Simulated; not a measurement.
**A barrier at the coupled-cluster level**

Start structure (C3H9N, closed shell), relaxed at PBE0-D4/def2-TZVP:

```csv
atom,x (Å),y (Å),z (Å)
N1,-1.4650,0.2136,0.2465
C2,-0.1407,0.0169,-0.3317
H3,-0.1654,0.0099,-1.4351
C4,0.4011,-1.3233,0.1292
C5,0.7590,1.1578,0.1055
H6,1.7634,1.0445,-0.3088
H7,0.3658,2.1216,-0.2308
H8,0.8296,1.1835,1.1960
H9,-1.8622,1.0922,-0.0642
H10,-2.0965,-0.5201,-0.0520
H11,0.4658,-1.3472,1.2200
H12,-0.2500,-2.1427,-0.1888
H13,1.3949,-1.5068,-0.2857
```

The step: C₃H₉N (CC(C)N) → C₃H₆ (C=CC) + NH₃; bonds formed: N1–H8; bonds broken: N1–C2, C5–H8. Program: an electronic-structure code. Basis: def2-TZVPP and def2-QZVPP. Cores are frozen in the correlated methods. Extrapolation: Hartree–Fock as exp(−7.88 √X), correlation as X^−2.97. Energies below are by CCSD(T) at an estimated basis limit (MP2 extrapolated from triple and quadruple zeta, plus CCSD(T) − MP2 in triple zeta).

**Question.** What are the electronic barrier and the energy of the step, from the start structure to the end structure? (To be estimated.)

**Answer.** By the calculation: Barrier 73.23 kcal/mol; step energy 15.13 kcal/mol (uphill); reverse barrier, their difference, 58.10 kcal/mol. Barrier and step energy count from the start structure, the reverse barrier from the end structure.

The saddle point: One imaginary mode of 881i cm⁻¹.
| pair | start (Å) | saddle (Å) | end (Å) |
| --- | --- | --- | --- |
| N1–H8 | 2.67 | 1.12 | 1.01 |
| N1–C2 | 1.46 | 1.58 | 3.44 |
| C5–H8 | 1.09 | 1.79 | 2.82 |

Zero-point energy (harmonic, PBE0-D4): ZPE is 75.88 kcal/mol at the start and 71.89 kcal/mol at the saddle, so the barrier goes from 73.23 to 69.24 kcal/mol.

First-order rate constant out of the start structure at 698 K by transition-state theory, with harmonic vibrational free energies alone and no tunnelling: ΔA‡ = 68.88 kcal/mol, so k = (kB T/h) exp(−ΔA‡/kB T) ≈ 10^-8 s⁻¹ (an order of magnitude at best: rotation, the number of equivalent paths and anharmonicity are left out).

The T1 diagnostic stays at or below 0.013.

For scale, one of the runs: CCSD(T)/def2-TZVPP, 250 basis functions, launched by `dft run in.yaml --threads 4 --pin off --events-out ev --progress --plain --max-ram 9574MiB`. The run took 32 s on 4 CPU threads of an AMD EPYC 9R45 (shared host), with 5.6 GiB of host memory at its peak.
